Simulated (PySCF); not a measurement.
# C4H4O2 (2(5H)-Furanone): TPSSh/cc-pVDZ

What is the vertical ionisation energy of C4H4O2 (2(5H)-Furanone) at TPSSh/cc-pVDZ? Input form: a Python script.

Program for the calculation: PySCF 2.14.0.

## Step 1: The system as given

The species is C4H4O2 (10 atoms), meant as a singlet with charge 0. SMILES: `O=C1C=CCO1`. Geometry: relaxed at GFN2-xTB.

Bond lengths: O1–C2 1.197 Å, C2–C3 1.482 Å, C3–C4 1.328 Å, C4–C5 1.494 Å, C2–O6 1.358 Å, C5–O6 1.411 Å, C3–H7 1.072 Å, C4–H8 1.074 Å, C5–H9 1.096 Å, C5–H10 1.096 Å. Some angles: O1–C2–C3 129.2°, O1–C2–O6 123.2°, C3–C2–O6 107.6°, C2–C3–C4 108.1°, C3–C4–C5 108.9°, C4–C5–O6 105.1°, C2–O6–C5 110.3°, C2–C3–H7 122.3°, C4–C3–H7 129.5°, C3–C4–H8 129.1°.

## Step 2: A single-point energy at TPSSh/cc-pVDZ

Contents of job.py:

```python
from pyscf import gto, dft

mol = gto.M(
    atom='''
O       -2.240050      -1.171080       0.430040
C       -1.210290      -0.595090       0.231410
C        0.146340      -1.150060       0.010320
C        0.984040      -0.135380      -0.168910
C        0.219820       1.144630      -0.074260
O       -1.114050       0.758020       0.172630
H        0.341590      -2.203940       0.008790
H        2.041490      -0.154740      -0.354080
H        0.569690       1.781260       0.746620
H        0.261420       1.726380      -1.002560
''',
    basis='cc-pvdz',
    verbose=3,
    max_memory=1860,
    spin=0,
)

mf = dft.RKS(mol)
mf.xc = 'tpssh'
mf.conv_tol = 1e-10
mf.grids.level = 0
mf.kernel()
if not mf.converged:
    mf = mf.newton().run(mf.mo_coeff, mf.mo_occ)

e_final = mf.e_tot
print('Final energy', e_final)
```

Run with:

```
OMP_NUM_THREADS=1 python job.py
```

Log:

```text
converged SCF energy = -305.307949283349
Final energy -305.30794928334876
```

It took 4.5 s on 1 thread of Arm Neoverse V2, shared host; peak memory 0.27 GiB.

## Step 3: The doublet cation

Contents of start.xyz:

```xyz
10
C4H4O2
O     -2.240050    -1.171080     0.430040
C     -1.210290    -0.595090     0.231410
C      0.146340    -1.150060     0.010320
C      0.984040    -0.135380    -0.168910
C      0.219820     1.144630    -0.074260
O     -1.114050     0.758020     0.172630
H      0.341590    -2.203940     0.008790
H      2.041490    -0.154740    -0.354080
H      0.569690     1.781260     0.746620
H      0.261420     1.726380    -1.002560
```

Contents of job.py:

```python
from pyscf import gto, dft

mol = gto.M(
    atom='start.xyz',
    basis='cc-pvdz',
    verbose=3,
    spin=1,
    charge=1,
    max_memory=1860,
)

mf = dft.UKS(mol, xc='tpssh')
mf.conv_tol = 1e-10
mf.grids.level = 0
mf.kernel()
if not mf.converged:
    mf = mf.newton().run(mf.mo_coeff, mf.mo_occ)

etot = mf.e_tot
print('Final energy', etot)
```

Run with:

```
OMP_NUM_THREADS=1 python job.py
```

Log:

```text
WARN: HOMO -0.32539013068602 >= LUMO -0.325390130686019

converged SCF energy = -304.937037975336  <S^2> = 0.76410613  2S+1 = 2.0140567
Final energy -304.9370379753359
```

Run time: 13 s. Hardware: 1 thread of Arm Neoverse V2, shared host; peak memory 0.27 GiB.

## Step 4: What came out

Level: TPSSh/cc-pVDZ.

| quantity | value |
| --- | --- |
| singlet C4H4O2: total energy | -305.30795 Eh |
| singlet C4H4O2: dipole moment | 4.60 D |
| singlet C4H4O2: HOMO energy | -6.75 eV |
| singlet C4H4O2: LUMO energy | -1.55 eV |
| singlet C4H4O2: HOMO–LUMO gap | 5.20 eV |
| doublet cation: total energy | -304.93704 Eh |
| doublet cation: HOMO energy (highest over α and β) | -13.81 eV |
| doublet cation: LUMO energy (lowest over α and β) | -12.86 eV |
| doublet cation: ⟨S²⟩ | 0.764 |
| vertical ionisation energy (to the doublet cation) | 10.093 eV |

What this shows: Removing an electron at fixed nuclei costs 10.09 eV (233 kcal/mol). −ε(HOMO) before ionisation, 6.75 eV, is 3.35 eV below this ionisation energy.
